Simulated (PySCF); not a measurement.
**C2Si at QCISD(T)/STO-6G**

What is the energy change on altering one bond length of C2Si at QCISD(T)/STO-6G? Input form: a Python script.

The calculation is run with PySCF 2.14.0.

29 further runs of the same task are left out: 10 that didn't finish, 19 set aside as unsound or not needed.

## Step 1: The structure to begin with

C2Si: 3 atoms, total charge 0, spin state singlet. The shape is that of a GFN2-xTB optimisation.

Bond lengths: C1–C2 1.259 Å, C2–Si3 1.781 Å. Angles: C1–C2–Si3 180.0°.

## Step 2: The energy at QCISD(T)/STO-6G

Contents of job.py:

```python
# Silicon dicarbide
from pyscf import gto, scf, cc

mol = gto.M(
    atom='C -1.111830 0.737510 -0.522770; C -0.135170 0.089220 -0.063600; Si 1.247000 -0.826740 0.586370',
    verbose=3,
    charge=0,
    max_memory=1860,
    basis='sto-6g',
)

mf = scf.RHF(mol)
mf.conv_tol = 1e-10
mf.kernel()
if not mf.converged:
    mf = mf.newton().run(mf.mo_coeff, mf.mo_occ)

mycc = cc.QCISD(mf, frozen=7)
mycc.kernel()
e_t = mycc.qcisd_t()
e_tot = mycc.e_tot + e_t
print('E = %.10f Eh' % e_tot)
```

The run is started by

```bash
$ OMP_NUM_THREADS=1 python job.py
```

Standard output:

```text
converged SCF energy = -363.195596574528
E(QCISD) = -363.3825335583034  E_corr = -0.1869369837752579
QCISD(T) correction = -0.0183133767021977
E = -363.4008469350 Eh
```

Run time: 0.7 s. Hardware: 1 thread of Arm Neoverse V2, shared host; peak memory 0.1 GiB.

## Step 3: The distorted shape at the same level

Contents of geometry.xyz:

```xyz
3

C     -1.388296     0.920723    -0.652779
C     -0.411636     0.272433    -0.193609
Si     1.247000    -0.826740     0.586370
```

Contents of run.py:

```python
from pyscf import gto, scf, cc

molecule = gto.Mole()
molecule.atom = 'geometry.xyz'
molecule.basis = 'sto-6g'
molecule.max_memory = 1860
molecule.verbose = 3
molecule.build()

myscf = scf.RHF(molecule)
myscf.conv_tol = 1e-10
myscf.kernel()
if not myscf.converged:
    myscf = myscf.newton().run(myscf.mo_coeff, myscf.mo_occ)

mycc = cc.QCISD(myscf, frozen=7)
mycc.kernel()
e_t = mycc.qcisd_t()
etot = mycc.e_tot + e_t
print(f'total energy: {etot:.8f} hartree')
```

The run is started by

```bash
$ OMP_NUM_THREADS=1 python run.py
```

Standard output:

```text
converged SCF energy = -363.085859464293
E(QCISD) = -363.309645485257  E_corr = -0.2237860209638413
QCISD(T) correction = -0.0267862788995464
total energy: -363.33643176 hartree
```

Wall time 0.74 s (1 thread of Arm Neoverse V2, shared host); peak memory 0.1 GiB.

## Step 4: What came out

Level: QCISD(T)/STO-6G, 7 core orbitals frozen.

| quantity | value |
| --- | --- |
| first shape: total energy | -363.40085 Eh |
| first shape: dipole moment (Hartree–Fock density) | 5.56 D |
| first shape: HOMO energy (Hartree–Fock orbitals) | -6.72 eV |
| first shape: LUMO energy (Hartree–Fock orbitals) | 4.36 eV |
| first shape: HOMO–LUMO gap (Hartree–Fock orbitals) | 11.08 eV |
| first shape: correlation energy (7 core orbitals frozen) | -205.3 mEh |
| first shape: (T) correction | -18.31 mEh |
| first shape: T1 diagnostic | 0.026 |
| distorted shape: total energy | -363.33643 Eh |
| distorted shape: dipole moment (Hartree–Fock density) | 8.18 D |
| distorted shape: HOMO energy (Hartree–Fock orbitals) | -5.38 eV |
| distorted shape: LUMO energy (Hartree–Fock orbitals) | 3.37 eV |
| distorted shape: HOMO–LUMO gap (Hartree–Fock orbitals) | 8.75 eV |
| distorted shape: correlation energy (7 core orbitals frozen) | -250.6 mEh |
| distorted shape: (T) correction | -26.79 mEh |
| distorted shape: T1 diagnostic | 0.084 |
| energy change with the C2–Si3 bond stretched from 1.781 to 2.137 Å | 1.753 eV |

In words: With the C2–Si3 bond stretched from 1.781 to 2.137 Å the energy rises by 1.75 eV (40 kcal/mol). The first shape isn't relaxed at this level, so the change isn't measured from a minimum. The minimal basis adds a large error of its own. The T1 diagnostic (first shape) of 0.026 is above the customary mark for such species, so a single reference may not serve. Mulliken charges (first shape) of the mean-field density run from -0.56 on C2 to +0.64 on Si3; they depend strongly on the basis. The triples (first shape) make up 8.9 % of the correlation energy. The T1 diagnostic (distorted shape) of 0.084 is above the customary mark for such species, so a single reference may not serve. The triples (distorted shape) make up 10.7 % of the correlation energy.
